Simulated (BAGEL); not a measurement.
**FCI/STO-3G (density fitting with qzvpp-jkfit) run of SiHClO (SMILES O[Si]Cl)**

Aim: the vertical singlet–triplet gap of SiHClO at FCI/STO-3G (density fitting with qzvpp-jkfit), from 2 runs. 

Program for the calculation: BAGEL 1.2.2.

19 further runs of the same task are left out: 1 that didn't finish, 18 set aside as unsound or not needed.

## Step 1: The molecule

The species is SiHClO (4 atoms), meant as a singlet with charge 0. As SMILES, `O[Si]Cl`. The shape is that of a PBE0-D4/def2-TZVP optimisation.

Bond lengths: O1–Si2 1.637 Å, Si2–Cl3 2.110 Å, O1–H4 0.963 Å. Angles: O1–Si2–Cl3 101.3°, Si2–O1–H4 120.4°.

## Step 2: A single-point energy at FCI/STO-3G (density fitting with qzvpp-jkfit)

Contents of calc.json:

```json
{ "bagel" : [

{
  "title" : "molecule",
  "basis" : "sto-3g",
  "df_basis" : "qzvpp-jkfit",
  "angstrom" : true,
  "geometry" : [
    { "atom" : "O", "xyz" : [   -0.911800,    0.450200,   -0.308700 ] },
    { "atom" : "Si", "xyz" : [   -0.434200,   -0.789700,    0.647000 ] },
    { "atom" : "Cl", "xyz" : [    1.662300,   -0.701000,    0.421400 ] },
    { "atom" : "H", "xyz" : [   -0.260800,    0.980400,   -0.780000 ] }
  ]
},
{ "title" : "hf" },
{ "title" : "fci", "nstate" : 1, "ncore" : 11 }

]}
```

On the command line:

```
$ BAGEL_NUM_THREADS=1 BAGEL calc.json > calc.out
```

Standard output:

```text
* using 1 threads per process

  ===============================================================
  ===============================================================

  *** Geometry ***

  { "atom" : "O", "xyz" : [     -1.723052,      0.850755,     -0.583358 ] },
  { "atom" : "Si", "xyz" : [     -0.820519,     -1.492317,      1.222653 ] },
  { "atom" : "Cl", "xyz" : [      3.141292,     -1.324698,      0.796331 ] },
  { "atom" : "H", "xyz" : [     -0.492841,      1.852687,     -1.473986 ] },

  Number of auxiliary basis functions:      351

  Since a DF basis is specified, we compute 2- and 3-index integrals:
    o Being stored without compression. Storage requirement is 0.002 GB

  Number of basis functions:       24
  Number of electrons      :       40

    * METHOD: MOLECULE                             0.08

  *** RHF ***

  === Nuclear Repulsion ===
   131.4278282395

      * DIIS with orbital gradients will be used.

  === RHF iteration (sto-3g) ===
      0       -814.59276614          0.01676067           0.01
      1       -814.64842450          0.00705708           0.01
      2       -814.65661404          0.00101310           0.01
      3       -814.65696289          0.00021606           0.01
      4       -814.65698619          0.00006758           0.01
      5       -814.65698866          0.00001495           0.01
      6       -814.65698877          0.00000263           0.01
      7       -814.65698878          0.00000059           0.01
      8       -814.65698878          0.00000006           0.01
      9       -814.65698878          0.00000002           0.01
     10       -814.65698878          0.00000001           0.01
    * SCF iteration converged.

    * Permanent dipole moment:
           (    0.866141,    -0.168878,     0.070724) a.u.

    * METHOD: HF                                   0.15

  ---------------------------
        FCI calculation
  ---------------------------

  Performs exactly the same way as Knowles & Handy 1984 CPL

  o alpha-beta strings
      length:          1430
  o size of the space
      determinant space:  511225
      spin-adapted space: 143143

  o single displacement lists (alpha)
      length:         32175
  o single displacement lists (beta)
      length:         32175

     guess   0:   closed 111111111....        open .............

  === FCI iteration ===

      0  0      -814.65698878     5.50e-04      0.98
      1  0      -814.73857274     2.67e-04      0.96
      2  0      -814.75215157     1.24e-04      0.98
      3  0      -814.75510165     6.50e-05      0.98
      4  0      -814.75573873     3.20e-05      0.96
      5  0      -814.75590951     1.59e-05      0.99
      6  0      -814.75594885     7.38e-06      1.00
      7  0      -814.75595773     3.25e-06      1.01
      8  0      -814.75595938     1.37e-06      0.99
      9  0      -814.75595970     5.57e-07      1.02
     10  0      -814.75595975     2.48e-07      0.99
     11  0      -814.75595976     1.03e-07      1.07
     12  0      -814.75595977     4.41e-08      1.04
     13  0      -814.75595977     1.87e-08      1.02
     14  0      -814.75595977     8.43e-09      1.00
     15  0      -814.75595977     3.32e-09      1.01
     16  0      -814.75595977     1.38e-09      1.00
     17  0      -814.75595977     5.61e-10      1.00
     18  0      -814.75595977     2.40e-10      1.00
     19  0 *    -814.75595977     9.55e-11      0.93

     * ci vector, state   0, <S^2> = 0.0000
       222222222....    -0.9557095605
       22222222.2...     0.0750920214
       2222b2222a...     0.0729452736
       2222a2222b...     0.0729452736
       22222222..2..     0.0704273695
       2222.22222...     0.0684900577
       22.222222...2     0.0529246032

    * METHOD: FCI                                 20.27

  ===============================================================
```

Wall time 21 s (1 thread of Arm Neoverse V1, shared host); peak memory 0.91 GiB.

## Step 3: The triplet at the same level

Contents of job.json:

```json
{ "bagel" : [

{
  "title" : "molecule",
  "basis" : "sto-3g",
  "df_basis" : "qzvpp-jkfit",
  "angstrom" : "true",
  "geometry" : [
    { "atom" : "O", "xyz" : [   -0.911800,    0.450200,   -0.308700 ] },
    { "atom" : "Si", "xyz" : [   -0.434200,   -0.789700,    0.647000 ] },
    { "atom" : "Cl", "xyz" : [    1.662300,   -0.701000,    0.421400 ] },
    { "atom" : "H", "xyz" : [   -0.260800,    0.980400,   -0.780000 ] }
  ]
},
{
  "title" : "hf"
},
{
  "title" : "fci",
  "nstate" : 1,
  "ncore" : 11,
  "nspin" : 2
}

]}
```

On the command line:

```
$ BAGEL_NUM_THREADS=1 BAGEL job.json > job.out
```

Standard output:

```text
* using 1 threads per process

  ===============================================================
  ===============================================================

  *** Geometry ***

  { "atom" : "O", "xyz" : [     -1.723052,      0.850755,     -0.583358 ] },
  { "atom" : "Si", "xyz" : [     -0.820519,     -1.492317,      1.222653 ] },
  { "atom" : "Cl", "xyz" : [      3.141292,     -1.324698,      0.796331 ] },
  { "atom" : "H", "xyz" : [     -0.492841,      1.852687,     -1.473986 ] },

  Number of auxiliary basis functions:      351

  Since a DF basis is specified, we compute 2- and 3-index integrals:
    o Being stored without compression. Storage requirement is 0.002 GB

  Number of basis functions:       24
  Number of electrons      :       40

    * METHOD: MOLECULE                             0.08

  *** RHF ***

  === Nuclear Repulsion ===
   131.4278282395

      * DIIS with orbital gradients will be used.

  === RHF iteration (sto-3g) ===
      0       -814.59276614          0.01676067           0.01
      1       -814.64842450          0.00705708           0.01
      2       -814.65661404          0.00101310           0.01
      3       -814.65696289          0.00021606           0.01
      4       -814.65698619          0.00006758           0.01
      5       -814.65698866          0.00001495           0.01
      6       -814.65698877          0.00000263           0.01
      7       -814.65698878          0.00000059           0.01
      8       -814.65698878          0.00000006           0.01
      9       -814.65698878          0.00000002           0.01
     10       -814.65698878          0.00000001           0.01
    * SCF iteration converged.

    * Permanent dipole moment:
           (    0.866141,    -0.168878,     0.070724) a.u.

    * METHOD: HF                                   0.16

  ---------------------------
        FCI calculation
  ---------------------------

  Performs exactly the same way as Knowles & Handy 1984 CPL

  o alpha-beta strings
      length:          1573
  o size of the space
      determinant space:  368082
      spin-adapted space: 234234

  o single displacement lists (alpha)
      length:         11440
  o single displacement lists (beta)
      length:         61776

     guess   0:   closed 11111111.....        open ........11...

  === FCI iteration ===

      0  0      -814.52264851     6.16e-04      0.68
      1  0      -814.59983639     3.00e-04      0.68
      2  0      -814.61583245     1.25e-04      0.68
      3  0      -814.61823619     5.95e-05      0.68
      4  0      -814.61881266     2.96e-05      0.68
      5  0      -814.61894240     1.61e-05      0.67
      6  0      -814.61897953     8.46e-06      0.72
      7  0      -814.61898977     4.50e-06      0.71
      8  0      -814.61899321     2.66e-06      0.66
      9  0      -814.61899441     1.48e-06      0.67
     10  0      -814.61899476     8.05e-07      0.66
     11  0      -814.61899485     4.29e-07      0.67
     12  0      -814.61899488     2.15e-07      0.66
     13  0      -814.61899488     1.13e-07      0.65
     14  0      -814.61899488     5.31e-08      0.65
     15  0      -814.61899488     2.45e-08      0.65
     16  0      -814.61899488     1.12e-08      0.66
     17  0      -814.61899488     5.22e-09      0.65
     18  0      -814.61899488     2.66e-09      0.67
     19  0      -814.61899488     1.23e-09      0.67
    ** throwing out 1 trial vectors **
     20  0      -814.61899488     5.15e-10      0.67
    ** throwing out 1 trial vectors **
     21  0      -814.61899488     2.07e-10      0.68
    ** throwing out 1 trial vectors **
     22  0 *    -814.61899488     8.78e-11      0.60

     * ci vector, state   0, <S^2> = 2.0000
       22222222aa...    -0.9405382904
       22222a222a...    -0.2144581636
       222a22222a...    -0.0911634985
       22a222222a...    -0.0723910239
       22.22222aa..2     0.0546584783

    * METHOD: FCI                                 15.59

  ===============================================================
```

Run time: 16 s. Hardware: 1 thread of Arm Neoverse V1, shared host; peak memory 0.68 GiB.

## Step 4: What came out

Level: FCI/STO-3G (density fitting with qzvpp-jkfit), 11 core orbitals frozen.

| quantity | value |
| --- | --- |
| singlet: total energy | -814.75596 Eh |
| triplet: total energy | -814.61899 Eh |
| vertical energy of the triplet above the singlet | 3.727 eV |

What this shows: At this shape the triplet lies 3.73 eV (86 kcal/mol) above the singlet. In a minimal basis such a difference can be off by several eV, whatever the method.
